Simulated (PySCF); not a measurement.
C6H9 (doublet state).
Cartesian coordinates in Å at the GFN2-xTB level; atoms count from 1:
```
atom  x, y, z in Å
C1     0.322    1.683   -0.833
C2     0.296    0.590    0.004
C3     1.399   -0.134    0.286
C4     2.441   -0.835    0.575
C5    -1.017    0.134    0.606
C6    -1.732   -0.826   -0.342
H7     1.235    2.009   -1.297
H8    -0.573    2.242   -1.037
H9     3.085   -0.605    1.415
H10    2.745   -1.694   -0.010
H11   -0.833   -0.366    1.559
H12   -1.648    1.005    0.791
H13   -1.924   -0.342   -1.297
H14   -2.681   -1.146    0.082
H15   -1.119   -1.707   -0.523
```

The hyperfine couplings belong to this conformer and change with its torsions.

As a line formula: `[CH2]C(=C=C)CC` [radical].

Level of theory: UKS B3LYP, pcH-1 on C H, non-relativistic, mean-field spin-orbit, GIAO in PySCF 2.14.0. Isolated species at its GFN2-xTB geometry (one conformer only). A GFN2-xTB geometry isn't a minimum of the functional, and hyperfine couplings can be far from their values at a DFT geometry. The SCF solution wasn't tested for stability. ⟨S²⟩ is 0.776 where a pure state has 0.75.

**Question.** The isotropic 13C couplings are +59.5, +51.5, -50.1, -40.6, -11.5, +6.8 MHz. Assign them to C1; C2; C3; C4; C5; C6.

**Answer.** 
| site | a_iso (MHz) | ρ(0) (bohr⁻³) | position | distance from C1 (Å) | spin population | largest \|T\| (MHz) |
| --- | --- | --- | --- | --- | --- | --- |
| C1 | +59.5 | +0.0529 | largest spin population | 0.00 | +0.72 | 106.6 |
| C2 | -50.1 | -0.0446 | 1 bond from C3 | 1.38 | -0.25 | 27.4 |
| C3 | +51.5 | +0.0458 | a main spin site | 2.39 | +0.60 | 94.7 |
| C4 | -40.6 | -0.0361 | 1 bond from C3 | 3.58 | -0.11 | 9.6 |
| C5 | +6.8 | +0.0060 | 2 bonds from C3 | 2.50 | +0.01 | 1.4 |
| C6 | -11.5 | -0.0102 | 3 bonds from C3 | 3.28 | 0.00 | 1.4 |

ρ(0) is the spin density at the nucleus and T the dipolar tensor; entries for several nuclei are means. Largest spin populations (Mulliken): C1 (+0.72), C3 (+0.60), C2 (-0.25) and C4 (-0.11). The positive populations add up to 1.43 and the negative ones to -0.43, together 2S = 1. The angles at C1 add up to 360.0°, so it is planar; its axial dipolar tensor and the negative couplings of its protons fit spin in a p orbital normal to that plane. Main spin sites, with 60 % or more of the largest population: C1, C3; positions count bonds from the nearest.

The spin density at the nucleus, in bohr⁻³, is negative for C2 (-0.0446), C4 (-0.0361) and C6 (-0.0102), for instance. A restricted open-shell determinant has no negative spin density anywhere; here it arises because α and β orbitals differ (spin polarisation).

Means are taken over nuclei equivalent by connectivity, which assumes that they swap fast. H7 and H8 aren't averaged: C1 is flat or nearly so (angle sum 360°), and its turn about the short C1–C2 bond (1.38 Å) is taken as slow. H9 and H10 aren't averaged: C4 is flat or nearly so (angle sum 360°), and its turn about the short C4–C3 bond (1.29 Å) is taken as slow.

The PySCF run behind this (15 atoms in its input) took 40 s of wall time on one thread of Arm Neoverse V1, with a peak memory of 0.94 GiB. The host was shared with other jobs.
